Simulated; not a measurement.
Input file:

```yaml
crystal:
  periodic: [false, false, false]
  atoms:
    - {symbol: C, position_ang: [0.115575, -0.180852, 1.114825]}
    - {symbol: P, position_ang: [-0.049299, 0.103603, -0.469839]}
    - {symbol: H, position_ang: [0.027321, 0.316448, 2.064662]}
    - {symbol: H, position_ang: [0.110430, -1.345108, -0.910977]}
basis:
  gaussian: {orbitals: "6-31G*"}
magnetization: {spin_polarized: false, initial_magnetization: 1}
correlation: {method: sc_nevpt2, electrons: outside_noble_gas, active_space: {window: {electrons: 9, orbitals: 5}}}
accuracy: high
```

```sh
$ dft run in.yaml --threads 1 --pin off --events-out ev --progress --plain --max-ram 2393MiB
```

The program prints:

```
749 factors; integrals over basis functions are off by at most 3.7e-9 eV
mean field evaluation 1: about -10329.1477 eV, gradient 1.4e1 eV
mean field evaluation 2: about -10329.1754 eV, gradient 1.4e1 eV
mean field evaluation 4: about -10330.3161 eV, gradient 2.7e0 eV
mean field evaluation 8: about -10330.4426 eV, gradient 2.8e-1 eV
mean field evaluation 16: about -10310.8278 eV, gradient 3.2e1 eV
mean field evaluation 32: about -10330.4436 eV, gradient 2.8e-1 eV
mean field -10330.44375477 eV, -379.6368057614 hartree, gradient 9.4e-8 eV, S^2 0.750000; 3 other end points of the search recorded, 0 dependent functions left out
reference -10330.44375477 eV, -379.6368057614 hartree; 12, 11 occupied and 26, 27 virtual orbitals, 749 factors
state -10330.44375477 eV, -379.6368057614 hartree
state -10330.44375477 eV, -379.6368057614 hartree; corrected -10335.66733838 eV, -379.8287689184 hartree
WARN: 4 active orbitals are nearly empty or full. The corrections depend on them more than the energy does, and are more stable in an active space without them
Total energy: -10335.66733838 eV, -379.8287689184 hartree
```

Ran on 1 thread of Arm Neoverse V1, shared host: 1 s wall, 0.08 GiB peak host memory.
